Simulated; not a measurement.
Total energies of `CN(C)N(C)C`.

Z-matrix (Å, degrees):
```
C
N 1 1.448
H 1 1.103 2 113.8
H 1 1.092 2 108.7 3 120.2
H 1 1.092 2 110.1 3 -122.1
C 2 1.441 1 112.4 3 -57.0
N 2 1.414 1 115.3 3 71.2
H 6 1.090 2 109.1 1 -177.4
H 6 1.093 2 109.0 1 -58.5
H 6 1.104 2 113.7 1 61.3
C 7 1.448 2 115.3 1 -47.4
C 7 1.441 2 110.7 1 81.6
H 11 1.092 7 110.1 2 -50.9
H 11 1.103 7 113.8 2 71.2
H 11 1.092 7 108.7 2 -168.6
H 12 1.093 7 109.0 2 170.9
H 12 1.104 7 113.7 2 -69.3
H 12 1.090 7 109.1 2 52.0
```

Total charge 0; spin multiplicity 1. Geometry: relaxed with PBE0-D4/def2-TZVP. It is one conformer, not always the lowest. Basis def2-TZVPP, the Gaussian-basis code of the program.

RPA on PBE orbitals: Hartree–Fock energy of these orbitals -267.32994 Eh, correlation -1.88105 Eh (frozen core).

```csv
functional,energy without D4 (Eh),D4 term (kJ/mol)
B97M-V,-269.18211,–
ωB97X-V,-269.12242,–
```

Give the same for LDA (SPW92), PBE, revPBE, BLYP, r2SCAN, PBE0, B3LYP, r2SCANh, r2SCAN0, HSE06 (plane-wave form), BHLYP, CAM-B3LYP, LC-ωPBE, ωB97M-V, B2PLYP, PBE-QIDH. (An estimate is asked.)

Computed: 
```json
{"functional": "LDA (SPW92)", "energy without D4 (Eh)": "-266.79147", "D4 term (kJ/mol)": "–"}
{"functional": "PBE", "energy without D4 (Eh)": "-268.83647", "D4 term (kJ/mol)": "-37.0"}
{"functional": "revPBE", "energy without D4 (Eh)": "-269.10792", "D4 term (kJ/mol)": "-127.9"}
{"functional": "BLYP", "energy without D4 (Eh)": "-269.05874", "D4 term (kJ/mol)": "-82.0"}
{"functional": "r2SCAN", "energy without D4 (Eh)": "-269.03279", "D4 term (kJ/mol)": "-10.0"}
{"functional": "PBE0", "energy without D4 (Eh)": "-268.87273", "D4 term (kJ/mol)": "-31.1"}
{"functional": "B3LYP", "energy without D4 (Eh)": "-269.20865", "D4 term (kJ/mol)": "-58.2"}
{"functional": "r2SCANh", "energy without D4 (Eh)": "-269.02162", "D4 term (kJ/mol)": "-10.3"}
{"functional": "r2SCAN0", "energy without D4 (Eh)": "-269.00621", "D4 term (kJ/mol)": "-11.3"}
{"functional": "HSE06 (plane-wave form)", "energy without D4 (Eh)": "-268.85677", "D4 term (kJ/mol)": "-28.6"}
{"functional": "BHLYP", "energy without D4 (Eh)": "-269.02533", "D4 term (kJ/mol)": "-39.2"}
{"functional": "CAM-B3LYP", "energy without D4 (Eh)": "-269.05631", "D4 term (kJ/mol)": "-30.9"}
{"functional": "LC-ωPBE", "energy without D4 (Eh)": "-269.03922", "D4 term (kJ/mol)": "–"}
{"functional": "ωB97M-V", "energy without D4 (Eh)": "-269.05763", "D4 term (kJ/mol)": "–"}
{"functional": "B2PLYP", "energy without D4 (Eh)": "-268.95297", "D4 term (kJ/mol)": "–"}
{"functional": "PBE-QIDH", "energy without D4 (Eh)": "-268.83764", "D4 term (kJ/mol)": "–"}
```

B3LYP takes the VWN-RPA correlation (the form of Gaussian; ORCA's B3LYP/G). HSE06 is the plane-wave form, built on full-range PBE exchange. The double hybrids freeze the cores in their second-order part.

LC-ωPBE has ω = 0.4 bohr⁻¹.

Wall-clock times of runs on this molecule (18 atoms): LC-wPBE/def2-TZVPP single point, 5.5 s; PBE0-D4/def2-TZVPP single point, 7.5 s; wB97X-V/def2-TZVPP single point, 16 s; B97M-V/def2-TZVPP single point, 20 s; wB97M-V/def2-TZVPP single point, 23 s; PBE0-D4/def2-TZVP relaxation, 49 s. They ran on 4 threads of Arm Neoverse V1. The hosts were shared, so the times are rough. The program was a development build.
